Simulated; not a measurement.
Related cells compared by their lattice constants.

Cell A: Li8B7 (P-3m1), 15 atoms in the cell; this is a structure built by hand that this text hasn't matched to a measured one, k-point mesh 12×12×4 on the run's own vectors.
```
CELL_PARAMETERS angstrom
      3.98450     0.00000     0.00000
     -1.99225     3.45068     0.00000
      0.00000     0.00000    11.04640
ATOMIC_POSITIONS crystal
  Li 0.33333 0.66667 0.06329
  Li 0.66667 0.33333 0.18941
  Li 0.33333 0.66667 0.31444
  Li 0.66667 0.33333 0.43831
  Li 0.33333 0.66667 0.56169
  Li 0.66667 0.33333 0.68556
  Li 0.33333 0.66667 0.81059
  Li 0.66667 0.33333 0.93671
  B  0.00000 0.00000 0.00000
  B  0.00000 0.00000 0.14279
  B  0.00000 0.00000 0.28562
  B  0.00000 0.00000 0.42853
  B  0.00000 0.00000 0.57147
  B  0.00000 0.00000 0.71438
  B  0.00000 0.00000 0.85721
```

Cell B: Li9B8 (P6₃/mmc), 34 atoms in the cell; this is a structure built by hand that this text hasn't matched to a measured one, k-point mesh 10×10×2 on the run's own vectors.
```
CELL_PARAMETERS angstrom
      3.98092     0.00000     0.00000
     -1.99046     3.44757     0.00000
      0.00000     0.00000    25.20960
ATOMIC_POSITIONS crystal
  Li 0.33333 0.66667 0.02815
  Li 0.66667 0.33333 0.08432
  Li 0.33333 0.66667 0.14009
  Li 0.66667 0.33333 0.19528
  Li 0.33333 0.66667 0.25000
  Li 0.66667 0.33333 0.30472
  Li 0.33333 0.66667 0.35991
  Li 0.66667 0.33333 0.41568
  Li 0.33333 0.66667 0.47185
  Li 0.66667 0.33333 0.52815
  Li 0.33333 0.66667 0.58432
  Li 0.66667 0.33333 0.64009
  Li 0.33333 0.66667 0.69528
  Li 0.66667 0.33333 0.75000
  Li 0.33333 0.66667 0.80472
  Li 0.66667 0.33333 0.85991
  Li 0.33333 0.66667 0.91568
  Li 0.66667 0.33333 0.97185
  B  0.00000 0.00000 0.00000
  B  0.00000 0.00000 0.06246
  B  0.00000 0.00000 0.12494
  B  0.00000 0.00000 0.18746
  B  0.00000 0.00000 0.25000
  B  0.00000 0.00000 0.31254
  B  0.00000 0.00000 0.37506
  B  0.00000 0.00000 0.43754
  B  0.00000 0.00000 0.50000
  B  0.00000 0.00000 0.56246
  B  0.00000 0.00000 0.62494
  B  0.00000 0.00000 0.68746
  B  0.00000 0.00000 0.75000
  B  0.00000 0.00000 0.81254
  B  0.00000 0.00000 0.87506
  B  0.00000 0.00000 0.93754
```

Cell C: Li10B9 (P-3m1), 19 atoms in the cell; this is a structure built by hand that this text hasn't matched to a measured one, k-point mesh 10×10×3 on the run's own vectors.
```
Li10B9
1.0
    3.99012     0.00000     0.00000
   -1.99506     3.45554     0.00000
    0.00000     0.00000    14.14953
Li B
10 9
Direct
  0.33333   0.66667   0.05072
  0.66667   0.33333   0.15191
  0.33333   0.66667   0.25244
  0.66667   0.33333   0.35204
  0.33333   0.66667   0.45080
  0.66667   0.33333   0.54920
  0.33333   0.66667   0.64796
  0.66667   0.33333   0.74756
  0.33333   0.66667   0.84809
  0.66667   0.33333   0.94928
  0.00000   0.00000   0.00000
  0.00000   0.00000   0.11102
  0.00000   0.00000   0.22208
  0.00000   0.00000   0.33320
  0.00000   0.00000   0.44439
  0.00000   0.00000   0.55561
  0.00000   0.00000   0.66680
  0.00000   0.00000   0.77792
  0.00000   0.00000   0.88898
```

Cell D: LiB (P6₃/mmc), 4 atoms in the cell; this is a cell from a database of computed structures that this text hasn't matched to a measured one, k-point mesh 12×12×12 on the run's own vectors.
```
CELL_PARAMETERS angstrom
      0.00000     0.00000     3.11092
      4.01452     0.00000     0.00000
     -2.00726     3.47668     0.00000
ATOMIC_POSITIONS crystal
  Li 0.25000 0.33333 0.66667
  Li 0.75000 0.66667 0.33333
  B  0.25000 0.00000 0.00000
  B  0.75000 0.00000 0.00000
```

Computed with an electronic-structure code (plane waves, PAW), the program's default PAW set. Each column's cells are at rest at that level. Cells are local rest points, mostly with their start's symmetry. B and C are relaxed on coarser meshes (7×7×1 and 7×7×2), B from a start prepared with the learned potential CHGNet. The meshes named are those of the closing points. Distinct lengths of the conventional cell; for sheets those of the run's cell.

Values (Å):

```csv
system,PBE
A,"3.984, 11.046"
B,"3.981, 25.210"
C,"3.990, 14.150"
D,"4.015, 3.111"
```

With PBE the first length is highest for D. A and B lie too close to rank, as they were relaxed on different meshes.

The program is a code for electronic structure.
